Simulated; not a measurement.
Species: CH$_{4}$BO$_{2}$, charge 0, multiplicity 2. It need not be the lowest isomer of its formula. SMILES: COB[O]
Coordinates optimised at B3LYP-D3(BJ)/def2-TZVP:
```xyz
8

B      0.8492     0.4110     0.2236
O      1.1812     0.2729    -1.0605
O     -0.3079     0.0478     0.8223
C     -1.3501    -0.5644     0.0532
H      1.7352     0.9283     0.8630
H     -1.0044    -1.5003    -0.3893
H     -2.1738    -0.7675     0.7337
H     -1.6893     0.1052    -0.7391
```
Charge 0, spin multiplicity 2.


Wanted: enthalpy of formation at 298 K (from the atomisation energy, B3LYP-D3(BJ)/def2-TZVP harmonic zero-point and thermal terms from the program, and the atoms' enthalpies of formation in the G2/97 table, which holds older values for B and Si; no spin-orbit terms, and no core term in the frozen-core levels), in eV. Valence correlation only, unless marked. Open shells are spin-unrestricted. Spin-orbit coupling is left out. Non-relativistic unless marked X2C. The coupled-cluster limit lacks core correlation, which all-electron functionals hold. CBS marks a two-point X^-3 extrapolation of the correlation energy; Hartree-Fock from the larger set (for Q and 5 zeta extrapolated as (X+1)exp(-9√X)).

| level | program | enthalpy of formation at 298 K (eV) |
|---|---|---|
| HF/cc-pVTZ | unnamed code | 4.74 |
| revPBE-D4/def2-TZVPD | unnamed code + dftd4 | -3.67 |
| PBE0-D4/def2-TZVP | unnamed code + dftd4 | -3.79 |
| BHLYP-D4/def2-TZVPD | unnamed code + dftd4 | -2.70 |

Problem. Predict the CCSD(T)/CBS(cc-pVQZ,cc-pV5Z) result.

Solution. -3.52 eV, so BHLYP-D4/def2-TZVPD differs from it by 0.82 eV.
